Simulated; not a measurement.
Input file for the program: R-CCSD(T)/cc-pV(Q+d)Z on Si2H6 (SMILES [SiH3][SiH3]), a point of a torsion scan. Files ending in .json are basis or fitting sets from the Basis Set Exchange.

Input:
```yaml
crystal:
  periodic: [false, false, false]
  atoms:
    - {symbol: Si, position_ang: [-1.14935120, 0.09112465, -0.00971712]}
    - {symbol: Si, position_ang: [1.15046574, -0.07667374, -0.02357056]}
    - {symbol: H, position_ang: [-1.77844594, -0.72172992, -1.05493262]}
    - {symbol: H, position_ang: [-1.61425188, 1.46464126, -0.22523614]}
    - {symbol: H, position_ang: [-1.73824566, -0.34595872, 1.25954004]}
    - {symbol: H, position_ang: [1.66380906, -0.67126759, -1.26131998]}
    - {symbol: H, position_ang: [1.65981426, -0.90808438, 1.07112202]}
    - {symbol: H, position_ang: [1.81029329, 1.22546077, 0.11032170]}
basis:
  gaussian:
    orbitals: cc-pV_Q+d_Z.json
magnetization: {spin_polarized: false}
correlation: {method: ccsd_t, electrons: outside_noble_gas}
scf: {lower_state_search: off}
```

Program output:

```
WARN dft: RAYON_NUM_THREADS=2 ignored (pool sized by the plan → 2); use --threads N
Functional definition: HF
these checks for a lower state are left out or cut short: stability, starts, cluster_reference, orbital_swaps, neighbouring_geometries, increment
integrals: 2.89 GiB planned
1806 factors; integrals over basis functions are off by at most 8.8e-4 eV
mean field: 1.24 GiB planned
mean field evaluation 1: about -15818.8044 eV, gradient 1.4e1 eV
mean field evaluation 2: about -15818.8864 eV, gradient 1.4e1 eV
mean field evaluation 4: about -15820.1443 eV, gradient 6.8e-1 eV
mean field evaluation 8: about -15820.1454 eV, gradient 3.1e-2 eV
mean field -15820.14535637 eV, -581.3796185669 hartree, gradient 1.1e-6 eV, S^2 0.000000; 0 other end points of the search recorded, 0 dependent functions left out
10 core orbitals not correlated
reference -15820.14535637 eV, -581.3796185669 hartree; 7, 7 occupied and 291, 291 virtual orbitals, 1806 factors
second order -7.71357971 eV of doubles, -0.00000000 eV of singles
coupled cluster: 3.26 GiB planned
cycle   1  -8.60332470 eV  change   -8.9e-1 eV  update   7.3e-2
cycle   2  -8.96053375 eV  change   -3.6e-1 eV  update   2.5e-2
cycle   3  -8.97732921 eV  change   -1.7e-2 eV  update   7.1e-3
cycle   4  -8.97210250 eV  change    5.2e-3 eV  update   2.6e-3
cycle   5  -8.97153798 eV  change    5.6e-4 eV  update   7.2e-4
cycle   6  -8.97145704 eV  change    8.1e-5 eV  update   1.9e-4
cycle   7  -8.97145407 eV  change    3.0e-6 eV  update   4.5e-5
cycle   8  -8.97147488 eV  change   -2.1e-5 eV  update   1.3e-5
cycle   9  -8.97147759 eV  change   -2.7e-6 eV  update   3.6e-6
perturbative correction -0.28108083 eV, -0.0103295299 hartree
Total energy: -15829.39791479 eV, -581.7196438171 hartree
Checks for a lower state left out: stability, starts, cluster_reference, orbital_swaps, neighbouring_geometries, increment
```

Self-consistency was reached.

Cost: about 21 core-minutes (a rough figure).
